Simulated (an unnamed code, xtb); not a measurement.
Species: beryllium hydride, BeH, net charge 0, doublet state. SMILES: [BeH]

Atoms: Be1, H2. Bonds: Be1-H2.

Optimised bond lengths (Å) and angles (degrees) at several levels: GFN-FF with xtb; SVWN5/def2-TZVP with the unnamed code; PBE/def2-TZVP with the unnamed code; B3LYP-D3(BJ)/def2-TZVP with the unnamed code; MP2/def2-TZVP with the unnamed code.

```json
[
 {"coordinate": "Be1-H2", "GFN-FF": "1.331", "SVWN5/def2-TZVP": "1.369", "PBE/def2-TZVP": "?", "B3LYP-D3(BJ)/def2-TZVP": "1.347", "MP2/def2-TZVP": "1.346"}
]
```

Task: What belongs in the gaps?

Result: 
- Be1-H2, PBE/def2-TZVP: 1.363
